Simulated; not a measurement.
Two structures of C$_{2}$H$_{2}$ClF$_{3}$, singlet, reached by relaxing down either side of one saddle point (PBE0-D4/def2-TZVP). Energies are electronic, without zero-point energy. Program: an electronic-structure code. Basis: def2-TZVPP and def2-QZVPP. Cores are frozen in the correlated methods. Extrapolation: Hartree–Fock as exp(−7.88 √X), correlation as X^−2.97. First:

| atom | x (Å) | y (Å) | z (Å) |
| --- | --- | --- | --- |
| F1 | -1.4349 | -0.9206 | 0.2913 |
| C2 | -0.2211 | -0.6465 | -0.1965 |
| F3 | -0.2826 | -0.7631 | -1.5323 |
| Cl4 | 0.9262 | -1.8296 | 0.4354 |
| C5 | 0.1834 | 0.7781 | 0.1305 |
| F6 | 0.2573 | 0.9544 | 1.4792 |
| H7 | 1.1536 | 0.9852 | -0.3254 |
| H8 | -0.5819 | 1.4421 | -0.2823 |

Second:

```xyz
8
angstrom
F -2.4581 0.3466 0.0527
C 0.6155 -0.6594 -0.2596
F 0.4178 -0.9921 -1.5231
Cl 0.7886 -1.9661 0.8002
C 0.6812 0.6223 0.0875
F 0.9028 0.9870 1.3423
H 0.5938 1.4287 -0.6295
H -1.5415 0.2329 0.1296
```

Task: Which bonds change from the first to the second?

Result: C₂H₂ClF₃ (FCC(F)(F)Cl) → C₂HClF₂ (FC=C(F)Cl) + HF; bonds formed: F1–H8; bonds broken: F1–C2, C5–H8.

Task: Give the saddle point's structure and its height above each. (Judge from chemistry; the value comes from the calculation.)

Result: Computed: 3.391 eV above the first and 2.306 eV above the second (CCSD(T) at an estimated basis limit (MP2 extrapolated from triple and quadruple zeta, plus CCSD(T) − MP2 in triple zeta)).
F1  (-1.763, -0.353, -0.027)
C2  (0.201, -0.616, -0.239)
F3  (0.137, -0.917, -1.492)
Cl4  (0.491, -1.888, 0.809)
C5  (0.332, 0.751, 0.125)
F6  (0.857, 0.988, 1.350)
H7  (0.720, 1.405, -0.652)
H8  (-0.973, 0.632, 0.125)
(Å)

T1 diagnostic: at most 0.018.

For scale, one of the runs: CCSD(T)/def2-TZVPP, 225 basis functions, launched by `dft run in.yaml --threads 4 --pin off --events-out ev --progress --plain --max-ram 9574MiB`. Hardware: 4 CPU threads of a Oxide Virtual Turin-like, shared host. Wall time 100 s; peak host memory 4.1 GiB.
